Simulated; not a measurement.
Someone proposes this structure and relaxes it. Fluoromethane, multiplicity 3.

```xyz
5

C     -0.0659    -0.0306    -0.0071
F      1.2398    -0.1959    -0.1377
H     -0.3504    -0.1490     1.0511
H     -0.2851     1.0659    -0.2931
H     -0.5384    -0.6904    -0.6132
```
Charge 0, spin multiplicity 3.

Problem. Describe the outcome of relaxing it with PBE/def2-TZVP, unrestricted.

Solution. After 33 energy evaluations the energy has fallen by 101.3 kcal/mol and it ends as separated CH2F + H (closest contact F2···H4 3.3 Å), SMILES [CH2]F.[H]. Against the intended bonding: No longer counted as bonds: C1–H4 (1.15 → 4.08 Å). The end point (C1): very flat minimum (lowest mode 11 cm⁻¹; its symmetry is not resolved).

Final geometry:
```xyz
5

C     -0.2307    -0.7404     0.2752
F      0.8852    -0.0586    -0.0452
H     -0.3621    -0.9355     1.3389
H      0.3552     3.0802    -1.0401
H     -0.6476    -1.3457    -0.5287
```

At this level the state lies 103.6 kcal/mol above the end found at multiplicity 1. At the end point <S²> = 2.00. Which piece holds the spin is not read from the run. Distances between the pieces and their soft modes are only loosely converged. Bonds are judged by distance (1.2 times the sum of covalent radii, 1.32 for bridging hydrogen, 1.5 where pieces are held stiffly; atoms across a flat four-ring of two O, N, S or halogen bridges, and doubly bridged s-block atoms, are not joined).
